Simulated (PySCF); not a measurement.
**Unknowns**

- J: B3LYP/pcJ-1 (spin–dipole term left out of most H,H and C,H couplings)
- geometry from GFN2-xTB
- PBE0/pcSseg-1 with gauge-including orbitals
- run in PySCF 2.14.0 with density-fitted response routines
- single conformer, no relativistic terms, averaged over atoms made equivalent by symmetry, fast rotation or ring inversion, gas phase

Scale: TMS for 1H (31.72 ppm) and 13C (186.93 ppm) (reference shieldings calculated alike). Multiplet labels drop J under 1 Hz and among equivalent protons, and merge close values. Unscaled 3J(H,H) run several per cent high. Where no couplings were computed, multiplicities follow the n + 1 count of equivalent neighbours, and m marks all less simple cases (inequivalent or close neighbours, rings, F or P nearby). Shifts are as computed. Against solution values, carbons near 30 ppm lie about +3 ppm off and those near 130 ppm about +5 ppm (rms about the fit 2.1 ppm; single classes can miss by 10 ppm). Of 1328 compounds with measured shifts, 309 miss one by over three times the rms of a fit or turn the order of signals round; such compounds aren't used in these exercises. Signals without a measured value on file couldn't be tested in this way; 1H shifts scatter by 0.2 ppm about their fit, and single ones miss by 0.5 ppm.

Problem. C5H8O. 1H NMR (500 MHz, computed): δ 6.47 (m, 1H), 6.34 (m, 1H), 4.24 (m, 1H), 3.44 (s, 3H), 2.64 (m, 1H), 2.46 (m, 1H). 13C{1H} NMR (computed): δ 147.7 (CH), 146.6 (CH), 81.0 (CH), 58.2 (CH3), 40.0 (CH2). What is it?

Solution. SMILES C1=CC[C@@H]1OC. Rings plus π bonds: 2 (1 ring in the answer). 5 carbon signals for 5 carbons: no two carbons are equivalent. Carbon types of the structure: 3 × CH, 1 × CH2, 1 × CH3, which accounts for all hydrogens. δC 147.7, 146.6: alkene CH; an sp2 carbon of a C=C bond. δC 81.0: allylic sp3 CH bonded to O; the inductive effect lowers its shielding. δH 6.47, 6.34: hydrogen on an alkene CH; attached to an sp2 carbon and in the plane of the double bond. δH 2.64, 2.46: hydrogen on an allylic sp3 CH2; allylic position.

The shifts were computed for this structure. Such data don't tell enantiomers apart.

Problem. C5H8O. 1H NMR (500 MHz, computed): δ 10.11 (d, J = 3.3 Hz, 1H), 6.69 (qdq, J = 8.4, 3.3, 2.1 Hz, 1H), 2.41 (dq, J = 8.4, 2.3 Hz, 3H), 2.11 (quint, J = 2.3 Hz, 3H). 13C{1H} NMR (computed): δ 199.1, 153.7, 137.1, 24.0, 20.4. What is it?

Solution. `C/C=C(/C)C=O`. Rings plus π bonds: 2 (no ring in the answer). 5 carbon signals for 5 carbons: no two carbons are equivalent. Carbon types of the structure: 1 × C, 2 × CH, 2 × CH3, which accounts for all hydrogens. δC 199.1: aldehyde carbonyl carbon; low-lying n→π* states of the double bond to the heteroatom give a large paramagnetic term (-257 ppm). δC 153.7: β carbon of a C=C–C=O unit; conjugation with the carbonyl draws π density from the β position. δC 137.1: α carbon of a C=C–C=O unit; the olefinic region. δH 10.11: hydrogen on an aldehyde carbonyl carbon; deshielded by the polar, anisotropic C=O bond. The protons at 2.41 and 6.69 share a coupling of 8.4 Hz (vicinal).

The shifts were computed for this structure.

Wall times with 14 atoms in the input: PBE0/pcSseg-1 NMR shielding (2 runs), 12 to 15 s each; B3LYP/pcJ-1 indirect spin-spin coupling, 32 s. They ran on one thread of Arm Neoverse V1 (where recorded). This isn't a like-for-like benchmark. Some hosts were shared, so the times are rough.
